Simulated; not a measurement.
## Ba₃Na: from a trial structure to a relaxed crystal

Method: DFT PBE, scalar-relativistic, plane waves, PAW. Cutoff 420 eV, Γ-centred k mesh, Gaussian smearing, no spin polarisation in the final step.

The start puts Ba₃Na on the Li3N structure type (P6/mmm, No. 191), with Na in place of N, Ba in place of Li, at a guessed volume.

```
Na Ba
1.0
     6.20750    0.00000    0.00000
    -3.10375    5.37586    0.00000
     0.00000    0.00000    6.55138
Na Ba
1 3
Cartesian
  0.0000 0.0000 0.0000
  0.0000 0.0000 3.2757
  0.0000 3.5839 0.0000
  3.1038 1.7920 0.0000
```

Cell and atoms relax at zero pressure; the relaxation can't lower the symmetry of the start.

Formation energies are uncorrected and refer to the elements' standard structures at the same level.

(1) What does it relax into?

(2) What are its volume, energy, density and gap?

## Answers

(1) It keeps P6/mmm (No. 191). The result has the Li3N structure. Conventional cell: a = 7.001 Å, c = 6.760 Å. Na is coordinated by 2 Ba at 3.38 Å and 6 Ba at 4.04 Å; Ba on Wyckoff site b (1 atom of the primitive cell) has 2 Na at 3.38 Å; Ba on Wyckoff site c (2 atoms of the primitive cell) is coordinated by 3 Ba at 4.04 Å and 3 Na at 4.04 Å.

Space group P6/mmm (No. 191). a = 7.001 Å, b = 7.001 Å, c = 6.760 Å, α = 90.00°, β = 90.00°, γ = 120.00°
```tsv
atom	site	symmetry	x	y	z
Na	1a	6/mmm	0.0000	0.0000	0.0000
Ba	1b	6/mmm	0.0000	0.0000	0.5000
Ba	2c	-6m2	0.3333	0.6667	0.0000
```

(2) The volume per atom is 71.73 Å³ and the density is 2.52 g/cm³. The energy over the elements is 0.36 eV/atom. The gap on the 12×12×8 mesh is 0 eV (a metal).

The final run used a 12×12×8 mesh on its 4-atom cell and 0.10 eV smearing. For metals, differences of a few meV/atom aren't resolved. Symmetry constrained the relaxation, so the result can be a saddle point. The steps took roughly 9 core-minutes in all.